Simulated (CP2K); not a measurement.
# OH (SMILES [OH]): PM3

What is the vertical doublet–quartet gap of OH at PM3? 

The results are computed with CP2K 2026.2.

4 further runs of the same task are left out: 2 that didn't finish, 2 set aside as unsound or not needed.

**1. The structure to begin with**

The species is OH (2 atoms), meant as a doublet with charge 0. As SMILES, `[OH]`. Geometry: relaxed at PBE0-D4/def2-TZVP.

Bond lengths: O1–H2 0.973 Å.

**2. The energy at PM3**

The input, molecule.xyz:

```xyz
2

O      0.415880    -0.133150     0.214550
H     -0.415880     0.133150    -0.214550
```

The input, molecule.inp:

```
&GLOBAL
    PROJECT molecule
    RUN_TYPE ENERGY
    PRINT_LEVEL MEDIUM
&END

&FORCE_EVAL
    METHOD QUICKSTEP
    &DFT
        CHARGE 0
        MULTIPLICITY 2
        UKS T
        # Quickstep
        &QS
            METHOD PM3
            EPS_DEFAULT 1.0E-10
            &SE
                &COULOMB
                    CUTOFF [angstrom] 50
                    RC_RANGE [angstrom] 0
                &END
                &EXCHANGE
                    CUTOFF [angstrom] 50
                    RC_RANGE [angstrom] 0
                &END
            &END
        &END
        # isolated system
        &POISSON
            PERIODIC NONE
            POISSON_SOLVER ANALYTIC
        &END
        # self-consistent field
        &SCF
            SCF_GUESS ATOMIC
            EPS_SCF 1.0E-06
            MAX_SCF 100
            ADDED_MOS 4
            &DIAGONALIZATION
                ALGORITHM STANDARD
            &END
            &MIXING
                METHOD DIRECT_P_MIXING
                ALPHA 0.4
            &END
        &END
        &PRINT
            &MOMENTS
                PERIODIC F
                REFERENCE COM
                MAX_MOMENT 1
            &END
            &MO ON
                ENERGIES T
                OCCUPATION_NUMBERS T
                NDIGITS 6
                &EACH
                    QS_SCF 0
                &END
                ADD_LAST NUMERIC
            &END
            &HIRSHFELD OFF
            &END
        &END
    &END
    &SUBSYS
        # vacuum box
        &CELL
            ABC [angstrom] 8.8 8.3 8.4
            PERIODIC NONE
        &END
        &TOPOLOGY
            COORD_FILE_NAME molecule.xyz
            COORD_FILE_FORMAT XYZ
            &CENTER_COORDINATES
            &END
        &END
    &END
&END
```

Run with:

```
$ OMP_NUM_THREADS=1 cp2k.psmp molecule.inp > molecule.out
```

What it wrote, cut to the lines that bear on the results:

```text
CP2K| version string:                                       CP2K version 2026.2
[...]
 GLOBAL| Method name                                                        CP2K
[...]
 GLOBAL| Run type                                                         ENERGY
[...]
 *** WARNING in qs_environment.F:2191 :: More ADDED_MOs requested for beta ***
 *** spin than available.                                                  ***
 *** WARNING in qs_environment.F:2210 :: More added MOs requested than     ***
 *** available. The full set of unoccupied MOs will be used. Use           ***
 *** 'ADDED_MOS -1' to always use all available MOs and to get rid of this ***
[...]
                             - Atoms:                                          2
[...]
                             - Spherical basis functions:                      5
[...]
 Number of electrons:                                                          4
[...]
     1 P_Mix/Diag. 0.40E+00    0.0     0.40007809       -10.0798668119 -1.01E+01
[...]
    13 DIIS/Diag.  0.31E-06    0.0     0.00000016       -11.2857036242 -1.29E-11
  *** SCF run converged in    13 steps ***
  Core-core repulsion energy [eV]:                             69.54781261529945
  Core Hamiltonian energy [eV]:                              -497.23760322283255
  Two-electron integral energy [eV]:                          241.18035439558946
  Electronic energy [eV]:                                    -376.64742602503787
  Total energy [eV]:                                         -307.09961340973842
  Atomic reference energy [eV]:                               307.25760635983789
  Heat of formation [kcal/mol]:                                 3.64340427153868
[...]
 SE_DIPOLE| Moment [Debye]          1.20669399      -0.38634054       0.62252620
 SE_DIPOLE| Derivative [a.u.]       0.00000000       0.00000000       0.00000000
 ENERGY| Total FORCE_EVAL ( QS ) energy [hartree]            -11.285703624211159
[...]
```

Run time: 0.28 s. Hardware: 1 thread of Arm Neoverse V1, shared host.

**3. The quartet**

molecule.xyz is that of step 2.

The input, qs.inp:

```
&FORCE_EVAL
   METHOD QS
   &DFT
      MULTIPLICITY 4
      UKS T
      # Quickstep
      &QS
         METHOD PM3
         EPS_DEFAULT 1.0E-10
         &SE
            &COULOMB
               CUTOFF [angstrom] 50
               RC_RANGE [angstrom] 0
            &END COULOMB
            &EXCHANGE
               CUTOFF [angstrom] 50
               RC_RANGE [angstrom] 0
            &END EXCHANGE
         &END SE
      &END QS
      &POISSON
         PERIODIC NONE
         POISSON_SOLVER ANALYTIC
      &END POISSON
      &SCF
         SCF_GUESS ATOMIC
         EPS_SCF 1.0E-06
         MAX_SCF 100
         ADDED_MOS 4
         &DIAGONALIZATION
            ALGORITHM STANDARD
         &END DIAGONALIZATION
         &MIXING
            METHOD DIRECT_P_MIXING
            ALPHA 0.4
         &END MIXING
      &END SCF
      # extra output
      &PRINT
         &MOMENTS
            PERIODIC F
            REFERENCE COM
            MAX_MOMENT 1
         &END MOMENTS
         &MO ON
            ENERGIES T
            OCCUPATION_NUMBERS T
            NDIGITS 6
            &EACH
               QS_SCF 0
            &END EACH
            ADD_LAST NUMERIC
         &END MO
         &HIRSHFELD OFF
         &END HIRSHFELD
      &END PRINT
   &END DFT
   &SUBSYS
      # box in angstrom
      &CELL
         ABC 8.8 8.3 8.4
         PERIODIC NONE
      &END CELL
      &TOPOLOGY
         COORD_FILE_NAME molecule.xyz
         COORD_FILE_FORMAT XYZ
         &CENTER_COORDINATES
         &END CENTER_COORDINATES
      &END TOPOLOGY
   &END SUBSYS
&END FORCE_EVAL

&GLOBAL
   PROJECT qs
   RUN_TYPE ENERGY
   PRINT_LEVEL MEDIUM
&END GLOBAL
```

Run with:

```
$ OMP_NUM_THREADS=1 cp2k.psmp qs.inp > qs.out
```

What it wrote, cut to the lines that bear on the results:

```text
CP2K| version string:                                       CP2K version 2026.2
[...]
 GLOBAL| Method name                                                        CP2K
[...]
 GLOBAL| Run type                                                         ENERGY
[...]
 *** WARNING in qs_environment.F:2191 :: More ADDED_MOs requested for beta ***
 *** spin than available.                                                  ***
 *** WARNING in qs_environment.F:2210 :: More added MOs requested than     ***
 *** available. The full set of unoccupied MOs will be used. Use           ***
 *** 'ADDED_MOS -1' to always use all available MOs and to get rid of this ***
[...]
                             - Atoms:                                          2
[...]
                             - Spherical basis functions:                      5
[...]
 Number of electrons:                                                          5
[...]
     1 P_Mix/Diag. 0.40E+00    0.0     0.69366970       -10.0798668119 -1.01E+01
[...]
    11 DIIS/Diag.  0.51E-10    0.0     3.4334E-09       -11.0893622556 -1.62E-07
  *** SCF run converged in    11 steps ***
  Core-core repulsion energy [eV]:                             69.54781261529945
  Core Hamiltonian energy [eV]:                              -461.82231929707706
  Two-electron integral energy [eV]:                          181.03522724241813
  Electronic energy [eV]:                                    -371.30470567586798
  Total energy [eV]:                                         -301.75689306056853
  Atomic reference energy [eV]:                               307.25760635983789
  Heat of formation [kcal/mol]:                               126.84947219762419
[...]
 SE_DIPOLE| Moment [Debye]         -1.04676336       0.33513644      -0.54001895
 SE_DIPOLE| Derivative [a.u.]       0.00000000       0.00000000       0.00000000
 ENERGY| Total FORCE_EVAL ( QS ) energy [hartree]            -11.089362255564353
[...]
```

Run time: 0.28 s. Hardware: 1 thread of Arm Neoverse V1, shared host.

**4. Results**

Level: PM3.

```
                                        quantity           value
                           doublet: total energy    -11.28570 Eh
                          doublet: dipole moment          1.41 D
     doublet: HOMO energy (highest over α and β)       -12.53 eV
      doublet: LUMO energy (lowest over α and β)        -0.74 eV
                      doublet: heat of formation    3.6 kcal/mol
                           quartet: total energy    -11.08936 Eh
                          quartet: dipole moment          1.22 D
     quartet: HOMO energy (highest over α and β)        -7.10 eV
      quartet: LUMO energy (lowest over α and β)        -1.38 eV
                      quartet: heat of formation  126.8 kcal/mol
vertical energy of the quartet above the doublet        5.343 eV
```

What this shows: At this shape the quartet lies 5.34 eV (123 kcal/mol) above the doublet.
